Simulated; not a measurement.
A made-up structure of CH2OS2, closed shell:

```xyz
6
angstrom
C -0.2248 0.5644 -0.1477
S 1.0254 -0.0679 0.9988
O 0.7391 -1.5826 0.2806
S -0.7404 -1.1469 -0.4360
H 0.1887 1.0591 -1.0286
H 2.0303 0.3261 1.8261
```

It is relaxed with PBE-D4/def2-SVP and then PBE0-D4/def2-TZVP. Atoms count as bonded within 1.22 times the sum of their covalent radii (H–H: 0.88 Å). The end point is not checked to be a true minimum.

**Question.** Does its bonding change? (Judge from chemistry; the calculation decides.)

**Answer.** The calculation gives: Yes. Formed: none; broken: S2–S4, O3–S4.

Where it ends: The first stage lowers the energy by 5.03 eV in 22 steps. It ends as CH₂OS₂ ([O][SH][CH][S]):
C1  (-0.074, 0.256, -0.160)
S2  (0.952, -0.318, 1.186)
O3  (1.160, -1.767, 1.143)
S4  (-0.968, -0.698, -1.070)
H5  (-0.075, 1.351, -0.202)
H6  (2.023, 0.328, 0.597)
(Å)

Labels in which every atom is bracketed show which atoms are joined, not bond orders.

For scale, one of the runs: PBE0-D4/def2-TZVP relaxation, 148 basis functions, launched by `dft run in.yaml --threads 2 --pin off --events-out ev --progress --plain --max-ram 4352MiB`. The run took about 7.5 s on 2 CPU threads of an AMD EPYC 9R45 (shared host).
